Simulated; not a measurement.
Reaction: COS (sulfanylidenemethanone, SMILES O=C=S) + H+ → CHOS+ (SMILES C(=S)=[OH+]) (another site lies 4 kcal/mol lower at wB97M-V/def2-TZVPD)
Each species at its own B3LYP-D3(BJ)/def2-TZVP minimum, one conformer.

Property: proton affinity (electronic), positive where energy is released, in kJ/mol. Open shells are spin-unrestricted; no spin-orbit coupling. CBS(X,Y): correlation extrapolated as X^-3, Hartree-Fock from the larger set (Q,5: extrapolated as (X+1)exp(-9√X)). A bracket is a step between two methods taken in the basis named. Functionals run without relativity, which enters their misses. Double hybrids freeze cores in their MP2 part. '+ core + X2C': CCSD(T) terms for core correlation (cc-pwCVTZ, 1s frozen past Ne) and scalar relativity (cc-pVTZ-DK).

CCSD(T)/CBS(cc-pV(Q+d)Z,cc-pV(5+d)Z) + [CCSDT(Q) - CCSD(T)]/cc-pV(T+d)Z + core + X2C gives 627.1 kJ/mol.

How far off this value is PBE/def2-TZVPD, in which direction, and which of these levels come nearer: B3LYP/def2-TZVPD, wB97M-V/def2-TZVPD, B2PLYP/def2-TZVPD, CCSD(T)/CBS(cc-pV(Q+d)Z,cc-pV(5+d)Z) + core + X2C?

PBE gives 622.8 kJ/mol, 4.3 kJ/mol below it. Differences of the others: B3LYP/def2-TZVPD -1.5; wB97M-V/def2-TZVPD -8.2; B2PLYP/def2-TZVPD -6.7; CCSD(T)/CBS(cc-pV(Q+d)Z,cc-pV(5+d)Z) + core + X2C 0.2 kJ/mol. Nearer than PBE: B3LYP/def2-TZVPD, CCSD(T)/CBS(cc-pV(Q+d)Z,cc-pV(5+d)Z) + core + X2C.
